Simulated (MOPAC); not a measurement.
# CH4N2O (urea) at PM6

What is the adiabatic ionisation energy of CH4N2O (urea) at PM6? 

The results are computed with MOPAC 23.2.5.

14 further runs of the same task are left out: 14 set aside as unsound or not needed.

## (1) The system as given

CH4N2O: 8 atoms, total charge 0, spin state singlet. As SMILES, `NC(N)=O`. All atoms were displaced at random from a relaxed shape. The run starts from this shape.

Bond lengths: N1–C2 1.351 Å, C2–N3 1.367 Å, C2–O4 1.226 Å, N1–H5 0.979 Å, N1–H6 1.016 Å, N3–H7 1.030 Å, N3–H8 1.005 Å. Angles: N1–C2–N3 116.3°, N1–C2–O4 121.4°, N3–C2–O4 122.3°, C2–N1–H5 116.2°, C2–N1–H6 117.7°, C2–N3–H7 114.6°, C2–N3–H8 118.2°, H5–N1–H6 115.8°, H7–N3–H8 113.3°.

## (2) A geometry optimisation at PM6

ch4n2o.mop

```
PM6 MULLIK PRECISE DISP CYCLES=300 GNORM=0.05 EF AUX(PRECISION=6) T=10M THREADS=1
job CH4N2O

N -0.116416 1 1.155441 1 -0.245393 1
C -0.226463 1 -0.184553 1 -0.381501 1
N 0.325765 1 -0.941778 1 0.613640 1
O -0.826334 1 -0.683627 1 -1.327604 1
H -0.663113 1 1.697625 1 -0.849884 1
H 0.006490 1 1.526608 1 0.692752 1
H 0.398229 1 -1.946931 1 0.398399 1
H 1.129184 1 -0.580007 1 1.096189 1
```

On the command line:

```bash
$ mopac ch4n2o.mop
```

ch4n2o.out:

```text
MOPAC v23.2.5
PM6 CALCULATION RESULTS
[...]
 *  GNORM      - EXIT WHEN GRADIENT NORM DROPS BELOW 0.050
[...]
           Empirical Formula: C H4 N2 O  =     8 atoms
      MOLECULAR POINT GROUP   :   C1
[...]
 CYCLE:     1 TIME:   0.000 TIME LEFT: 10.00M  GRAD.:   125.403 HEAT: -43.26978
[...]
 CYCLE:    34 TIME:   0.000 TIME LEFT: 10.00M  GRAD.:     0.040 HEAT: -48.81987
[...]
     SCF FIELD WAS ACHIEVED
[...]
                              SUM =        -48.81987 KCAL/MOL = FINAL HEAT OF FORMATION
          TOTAL ENERGY            =       -828.18073 EV
          ELECTRONIC ENERGY       =      -2401.79996 EV
          CORE-CORE REPULSION     =       1573.61923 EV
          COSMO AREA              =         90.93 SQUARE ANGSTROMS
          COSMO VOLUME            =         72.41 CUBIC ANGSTROMS
          GRADIENT NORM           =          0.03963          =       0.01401 PER ATOM
          IONIZATION POTENTIAL    =         10.594036 EV
          HOMO LUMO ENERGIES (EV) =        -10.594  1.096
          NO. OF FILLED LEVELS    =         12
          MOLECULAR WEIGHT        =         60.0554         POINT GROUP:  C2
[...]
                             CARTESIAN COORDINATES
   1    N       -0.138877216     1.199492222    -0.239029423
   2    C       -0.246091915    -0.196170048    -0.391684773
   3    N        0.343569473    -0.986502380     0.625290353
   4    O       -0.822508072    -0.697001288    -1.343596883
   5    H       -0.705975965     1.770815092    -0.851831848
   6    H        0.104900284     1.620449668     0.640243776
   7    H        0.432786538    -1.974030387     0.409532547
   8    H        1.108956063    -0.624040880     1.171232511
           Empirical Formula: C H4 N2 O  =     8 atoms
      MOLECULAR POINT GROUP   :   C2
[...]
              NET ATOMIC CHARGES AND DIPOLE CONTRIBUTIONS
  ATOM NO.   TYPE          CHARGE      No. of ELECS.   s-Pop       p-Pop
    1          N          -0.607968        5.6080     1.50125     4.10672
    2          C           0.683398        3.3166     1.03516     2.28145
    3          N          -0.601470        5.6015     1.52326     4.07821
    4          O          -0.550207        6.5502     1.85670     4.69351
    5          H           0.280651        0.7193     0.71935
    6          H           0.263601        0.7364     0.73640
    7          H           0.274725        0.7253     0.72528
    8          H           0.257270        0.7427     0.74273
 DIPOLE           X         Y         Z       TOTAL
 POINT-CHG.     1.901     1.608     2.807     3.752
 HYBRID         0.206     0.105     0.073     0.243
 SUM            2.108     1.713     2.880     3.958
[...]
 * JOB ENDED NORMALLY *
[...]
```

Run time: 0.1 s. Hardware: 1 thread of Arm Neoverse N1, shared host.

The path in brief:

| step | energy from the first frame kept (eV) | largest force (eV/Å) |
| --- | --- | --- |
| 0 | 0.0000 | 3.1246 |
| 2 | -0.1553 | 1.6803 |
| 4 | -0.2145 | 1.0345 |
| 6 | -0.2295 | 0.3683 |
| 8 | -0.2339 | 0.1531 |
| 10 | -0.2368 | 0.1412 |
| 12 | -0.2380 | 0.0488 |
| 14 | -0.2387 | 0.0703 |
| 16 | -0.2398 | 0.0381 |
| 18 | -0.2405 | 0.0295 |
| 20 | -0.2406 | 0.0143 |
| 22 | -0.2406 | 0.0164 |
| 24 | -0.2406 | 0.0095 |
| 26 | -0.2406 | 0.0053 |
| 28 | -0.2407 | 0.0045 |
| 30 | -0.2407 | 0.0035 |
| 32 | -0.2407 | 0.0022 |
| 33 | -0.2407 | 0.0010 |

After the run. Bond lengths: N1–C2 1.408 Å, C2–N3 1.417 Å, C2–O4 1.220 Å, N1–H5 1.012 Å, N1–H6 1.005 Å, N3–H7 1.015 Å, N3–H8 1.008 Å. Angles: N1–C2–N3 116.3°, N1–C2–O4 121.8°, N3–C2–O4 121.8°, C2–N1–H5 116.8°, C2–N1–H6 121.9°, C2–N3–H7 115.3°, C2–N3–H8 120.3°, H5–N1–H6 115.4°, H7–N3–H8 113.5°.

## (3) The doublet cation: a geometry optimisation at PM6

mol.mop

```
CHARGE=1 DISP GNORM=0.05 DOUBLET UHF CYCLES=300 PM6 AUX(PRECISION=6) T=10M THREADS=1
CH4N2O charge 1

N     -0.138877 +1     1.199492 +1    -0.239029 +1
C     -0.246092 +1    -0.196170 +1    -0.391685 +1
N      0.343569 +1    -0.986502 +1     0.625290 +1
O     -0.822508 +1    -0.697001 +1    -1.343597 +1
H     -0.705976 +1     1.770815 +1    -0.851832 +1
H      0.104900 +1     1.620450 +1     0.640244 +1
H      0.432787 +1    -1.974030 +1     0.409533 +1
H      1.108956 +1    -0.624041 +1     1.171233 +1
```

On the command line:

```bash
$ mopac mol.mop
```

mol.out, cut to the lines that bear on the results:

```text
MOPAC v23.2.5
PM6 CALCULATION RESULTS
[...]
 *  GNORM      - EXIT WHEN GRADIENT NORM DROPS BELOW 0.050
[...]
           Empirical Formula: C H4 N2 O  =     8 atoms
      MOLECULAR POINT GROUP   :   C2
[...]
 CYCLE:     1 TIME:   0.000 TIME LEFT: 10.00M  GRAD.:    68.141 HEAT:  181.8242
[...]
 CYCLE:    44 TIME:   0.000 TIME LEFT: 10.00M  GRAD.:     0.046 HEAT:  172.5142
[...]
     SCF FIELD WAS ACHIEVED
[...]
                              SUM =        172.51419 KCAL/MOL = FINAL HEAT OF FORMATION
          TOTAL ENERGY            =       -818.56952 EV
          ELECTRONIC ENERGY       =      -2376.64574 EV
          CORE-CORE REPULSION     =       1558.07622 EV
          COSMO AREA              =         91.99 SQUARE ANGSTROMS
          COSMO VOLUME            =         73.23 CUBIC ANGSTROMS
          GRADIENT NORM           =          0.04575          =       0.01618 PER ATOM
          IONIZATION POTENTIAL    =         16.344931 EV
          ALPHA SOMO LUMO (EV)    =        -16.633 -5.925
          BETA  SOMO LUMO (EV)    =        -16.345 -8.503
          NO. OF ALPHA ELECTRONS  =         12
          NO. OF BETA  ELECTRONS  =         11
          MOLECULAR WEIGHT        =         60.0554         POINT GROUP:  Cs
[...]
                             CARTESIAN COORDINATES
[...]
              NET ATOMIC CHARGES AND DIPOLE CONTRIBUTIONS
  ATOM NO.   TYPE          CHARGE      No. of ELECS.   s-Pop       p-Pop
    1          N          -0.060279        5.0603     1.54239     3.51789
    2          C           0.557640        3.4424     1.05252     2.38984
    3          N          -0.452245        5.4522     1.45441     3.99783
    4          O          -0.272328        6.2723     1.85716     4.41517
    5          H           0.306494        0.6935     0.69351
    6          H           0.281547        0.7185     0.71845
    7          H           0.334278        0.6657     0.66572
    8          H           0.304892        0.6951     0.69511
 DIPOLE           X         Y         Z       TOTAL
 POINT-CHG.     1.993     3.476     3.362     5.230
 HYBRID         0.133     0.480     0.246     0.556
 SUM            2.126     3.956     3.608     5.761
[...]
                    (S**2)  =    0.779620
[...]
 * JOB ENDED NORMALLY *
[...]
```

It took 0.14 s on 1 thread of Arm Neoverse N1, shared host.

The path in brief:

```
step  energy from the first frame kept (eV)  largest force (eV/Å)
   0                                 0.0000                1.6646
   2                                -0.1963                1.7220
   4                                -0.3251                1.6039
   6                                -0.3750                1.0842
   8                                -0.3861                0.4600
  10                                -0.3904                0.1538
  12                                -0.3925                0.0848
  14                                -0.3959                0.1370
  16                                -0.3986                0.2701
  18                                -0.4003                0.0594
  20                                -0.4014                0.0853
  22                                -0.4024                0.0867
  24                                -0.4033                0.0355
  26                                -0.4034                0.0144
  28                                -0.4035                0.0190
  30                                -0.4036                0.0079
  32                                -0.4036                0.0231
  34                                -0.4037                0.0058
  36                                -0.4037                0.0125
  38                                -0.4037                0.0025
  40                                -0.4037                0.0026
  42                                -0.4037                0.0011
  43                                -0.4037                0.0013
```

After the run. Bond lengths: N1–C2 1.543 Å, C2–N3 1.358 Å, C2–O4 1.196 Å, N1–H5 1.027 Å, N1–H6 1.015 Å, N3–H7 1.030 Å, N3–H8 1.014 Å. Angles: N1–C2–N3 113.9°, N1–C2–O4 113.0°, N3–C2–O4 133.1°, C2–N1–H5 117.1°, C2–N1–H6 126.6°, C2–N3–H7 118.3°, C2–N3–H8 126.0°, H5–N1–H6 116.3°, H7–N3–H8 115.7°.

## (4) Results

At PM6:

| quantity | value |
| --- | --- |
| run 1, PM6: total energy at the end | -30.43508 Eh |
| run 1, PM6: dipole moment | 3.96 D |
| run 1, PM6: HOMO energy | -10.59 eV |
| run 1, PM6: LUMO energy | 1.10 eV |
| run 1, PM6: HOMO–LUMO gap | 11.69 eV |
| run 1, PM6: heat of formation | -48.8 kcal/mol |
| doublet cation: total energy at the end | -30.08188 Eh |
| doublet cation: HOMO energy (over α and β) | -16.34 eV |
| doublet cation: LUMO energy (over α and β) | -8.50 eV |
| doublet cation: heat of formation | 172.5 kcal/mol |
| doublet cation: ⟨S²⟩ | 0.780 |
| adiabatic ionisation energy (to the doublet cation, no zero-point term) | 9.598 eV |

In words: The adiabatic ionisation energy (to the doublet cation, no zero-point term) is 9.60 eV (221 kcal/mol). The optimisation (run 1, PM6) took 33 steps and changed the energy by -0.241 eV. The optimisation (doublet cation) took 43 steps and changed the energy by -0.404 eV.
